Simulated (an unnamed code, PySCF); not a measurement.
Species: NO2, charge 0, multiplicity 2. It need not be the lowest isomer of its formula. 
Geometry from a B3LYP-D3(BJ)/def2-TZVP (unnamed code) optimisation:
```
N
O 1 1.1906
O 1 1.1906 2 134.41
```
Charge 0, spin multiplicity 2.

Total electronic energies in hartree. Correlated levels leave the core frozen unless marked. UHF or UKS for open shells. No spin-orbit coupling. Non-relativistic. Basis-set limits of correlation are two-point, X^-3; Hartree-Fock from the larger set.

```json
[
 {"level": "HF/cc-pwCVTZ", "program": "unnamed code", "energy (Eh)": "-204.11176"},
 {"level": "BP86-D3(BJ)/def2-TZVPD", "program": "PySCF + dftd3", "energy (Eh)": "-205.19319"},
 {"level": "PBE0/STO-3G", "program": "unnamed code", "energy (Eh)": "-202.07145"},
 {"level": "CAM-B3LYP-D4/def2-TZVPD", "program": "unnamed code + dftd4", "energy (Eh)": "-205.09964"},
 {"level": "wB97X/def2-TZVPD", "program": "unnamed code", "energy (Eh)": "-205.11369"},
 {"level": "B2GP-PLYP-D4/def2-TZVPD", "program": "unnamed code + dftd4", "energy (Eh)": "-205.00104"},
 {"level": "RPA@PBE/cc-pVTZ", "program": "unnamed code", "energy (Eh)": "-205.06050"},
 {"level": "MP2/aug-cc-pVTZ", "program": "unnamed code", "energy (Eh)": "-204.79554"},
 {"level": "CCSD(T)/CBS(cc-pVTZ,cc-pVQZ)", "program": "unnamed code", "energy (Eh)": "-204.8965"}
]
```

Totals of different functionals don't rank their quality; only differences between species are comparable.
